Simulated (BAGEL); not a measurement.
# AlH3SO (SMILES [OH][AlH][SH]) at 4 levels

Wanted: a comparison of 4 runs (B3LYP/6-31G*, B3LYP/def2-SVPD, PBE0/def2-SVPD, RI-MP2/def2-SVPD) of AlH3SO. 

The calculation is run with BAGEL 1.2.2.

2 further runs of the same task are left out: 2 that didn't finish. Runs told in other sessions of the task aren't counted.

### Step 1. The system as given

AlH3SO has 6 atoms, charge 0, and is taken as a singlet. As SMILES, `[OH][AlH][SH]`. The coordinates come from a PBE0-D4/def2-TZVP relaxation. This is one conformer, not always the lowest.

Bond lengths: O1–Al2 1.690 Å, Al2–S3 2.186 Å, O1–H4 0.955 Å, Al2–H5 1.569 Å, S3–H6 1.344 Å. Angles: O1–Al2–S3 122.3°, O1–Al2–H5 118.4°, S3–Al2–H5 119.3°, Al2–O1–H4 126.2°, Al2–S3–H6 94.2°.

### Step 2. A single-point energy at B3LYP/6-31G(d) (density fitting with qzvpp-jkfit, spherical functions) (run 1)

The input, input.json:

```json
{ "bagel" : [

{
  "title" : "molecule",
  "basis" : "6-31gs.json",
  "df_basis" : "qzvpp-jkfit",
  "angstrom" : "true",
  "geometry" : [
    { "atom" : "O", "xyz" : [   -1.108900,   -0.531100,   -0.885000 ] },
    { "atom" : "Al", "xyz" : [    0.267100,    0.390800,   -0.551000 ] },
    { "atom" : "S", "xyz" : [    1.228200,    0.385700,    1.412200 ] },
    { "atom" : "H", "xyz" : [   -1.564400,   -1.105800,   -0.273700 ] },
    { "atom" : "H", "xyz" : [    0.868700,    1.276400,   -1.698100 ] },
    { "atom" : "H", "xyz" : [    0.351400,   -0.480000,    1.949300 ] }
  ]
},
{ "title" : "ks", "xc_func" : "b3lyp" },
{ "title" : "print", "file" : "orbitals.molden", "orbitals" : "true" }

]}
```

The basis set 6-31G* is read from a file made from the Basis Set Exchange's data (not shown).

Command:

```
$ BAGEL_NUM_THREADS=1 BAGEL input.json > input.out
```

What it wrote:

```text
* using 1 threads per process

  ===============================================================
  ===============================================================

  *** Geometry ***

[... 19 lines left out ...]
    * Removing 9158 points whose weight is below 1.00e-10
[... 2 lines left out ...]
  === Nuclear Repulsion ===
   131.6863778771

       - DIIS with orbital gradients will be used.

  === KS iteration (b3lyp / 6-31gs.json) ===
      0       -703.97507418          0.13420933           0.15
      1       -700.41321000          0.13633876           0.14
      2       -707.93742356          0.11384213           0.14
[... 12 lines of this table left out ...]
     15       -717.72944231          0.00000001           0.14
    * SCF iteration converged.

    * Permanent dipole moment:
           (    0.526003,     0.507290,    -0.293162) a.u.

    * METHOD: KS                                   2.45

    * METHOD: PRINT                                0.01

  ===============================================================
```

It took 2.7 s on 1 thread of Arm Neoverse V2, shared host; peak memory 0.25 GiB.

### Step 3. The energy at B3LYP/def2-SVPD (density fitting with qzvpp-jkfit) (run 2)

input.json, as its differences from that of step 2:

```diff
@@ -4,5 +4,5 @@
   "title" : "molecule",
-  "basis" : "6-31gs.json",
+  "basis" : "def2-svpd.json",
   "df_basis" : "qzvpp-jkfit",
-  "angstrom" : "true",
+  "angstrom" : true,
   "geometry" : [
@@ -16,4 +16,11 @@
 },
-{ "title" : "ks", "xc_func" : "b3lyp" },
-{ "title" : "print", "file" : "orbitals.molden", "orbitals" : "true" }
+{
+  "title" : "ks",
+  "xc_func" : "b3lyp"
+},
+{
+  "title" : "print",
+  "file" : "orbitals.molden",
+  "orbitals" : true
+}
```

The basis set def2-SVPD is read from a file made from the Basis Set Exchange's data (not shown).

Command:

```
$ BAGEL_NUM_THREADS=1 BAGEL input.json > input.out
```

What it wrote:

```text
* using 1 threads per process

  ===============================================================
  ===============================================================

  *** Geometry ***

[... 19 lines left out ...]
    * Removing 9158 points whose weight is below 1.00e-10
[... 2 lines left out ...]
  === Nuclear Repulsion ===
   131.6863778771

       - DIIS with orbital gradients will be used.

  === KS iteration (b3lyp / def2-svpd.json) ===
      0       -700.91891834          0.08541839           0.25
      1       -693.35393110          0.14902125           0.24
      2       -707.50051631          0.07939830           0.24
[... 16 lines of this table left out ...]
     19       -717.53846018          0.00000001           0.24
    * SCF iteration converged.

    * Permanent dipole moment:
           (    0.338452,     0.368316,    -0.302246) a.u.

    * METHOD: KS                                   5.16

    * METHOD: PRINT                                0.02

  ===============================================================
```

Run time: 5.7 s. Hardware: 1 thread of Arm Neoverse V2, shared host; peak memory 0.37 GiB.

Run 3 isn't shown in full; the table further down has it.

### Step 4. A single-point energy at RI-MP2/def2-SVPD (density fitting with qzvpp-jkfit) (run 4)

The input, input.json:

```json
{ "bagel": [

{
  "title": "molecule",
  "basis": "def2-svpd.json",
  "df_basis": "qzvpp-jkfit",
  "angstrom": "true",
  "geometry": [
    { "atom": "O", "xyz": [      -1.108900,      -0.531100,      -0.885000 ] },
    { "atom": "Al", "xyz": [       0.267100,       0.390800,      -0.551000 ] },
    { "atom": "S", "xyz": [       1.228200,       0.385700,       1.412200 ] },
    { "atom": "H", "xyz": [      -1.564400,      -1.105800,      -0.273700 ] },
    { "atom": "H", "xyz": [       0.868700,       1.276400,      -1.698100 ] },
    { "atom": "H", "xyz": [       0.351400,      -0.480000,       1.949300 ] }
  ]
},

{
  "title": "hf"
},

{
  "title": "mp2",
  "ncore": 11
}

]}
```

The basis set def2-SVPD is read from a file made from the Basis Set Exchange's data (not shown).

Command:

```
$ BAGEL_NUM_THREADS=1 BAGEL input.json > input.out
```

What it wrote:

```text
* using 1 threads per process

  ===============================================================
  ===============================================================

  *** Geometry ***

[... 30 lines left out ...]
    * SCF iteration converged.
[... 1 line left out ...]
    * Permanent dipole moment:
[... 2 lines left out ...]
    * METHOD: HF                                   0.67

  *** RHF ***

  === Nuclear Repulsion ===
   131.6863778771

      * DIIS with orbital gradients will be used.

  === RHF iteration (def2-svpd.json) ===
      0       -715.91187063          0.00000000           0.04
    * SCF iteration converged.

    * Permanent dipole moment:
           (    0.373857,     0.396964,    -0.308028) a.u.

  === DF-MP2 calculation ===

    * freezing 11 orbitals
    * 3-index integral transformation done
    * assembly done

      MP2 correlation energy:   -0.4083799646      0.02

      MP2 total energy:       -716.3202505962

    * METHOD: MP2                                  0.11

  ===============================================================
```

Run time: 1.1 s. Hardware: 1 thread of Arm Neoverse V2, shared host; peak memory 0.11 GiB.

### Step 5. The series

```tsv
run	level	frozen core orbitals	energy (Eh)	dipole moment (D)	HOMO energy (eV)	LUMO energy (eV)	wall time
1	B3LYP/6-31G* (density fitting with qzvpp-jkfit, spherical functions)	–	-717.729442	2.00	-7.40	-0.62	2.7 s
2	B3LYP/def2-SVPD (density fitting with qzvpp-jkfit)	–	-717.538460	1.49	-7.60	-0.84	5.7 s
3	PBE0/def2-SVPD (density fitting with qzvpp-jkfit)	–	-717.160834	1.52	-7.86	-0.63	5.1 s
4	RI-MP2/def2-SVPD (density fitting with qzvpp-jkfit)	11	-716.320251	–	–	–	1.1 s
```

### Step 6. Results

| quantity | value |
| --- | --- |
| run 4: total energy | -716.32025 Eh |
| run 4: correlation energy (11 core orbitals frozen) | -408.4 mEh |

In words: Over runs 1, 2, 3 the dipole moment (its size) runs from 1.49 D (B3LYP/def2-SVPD) to 2.00 D (B3LYP/6-31G*). Over runs 1, 2, 3 the HOMO–LUMO gap runs from 6.76 eV (B3LYP/def2-SVPD) to 7.24 eV (PBE0/def2-SVPD). Totals of different functionals can't be ranked against each other. All runs together took 15 s, the longest 5.7 s.
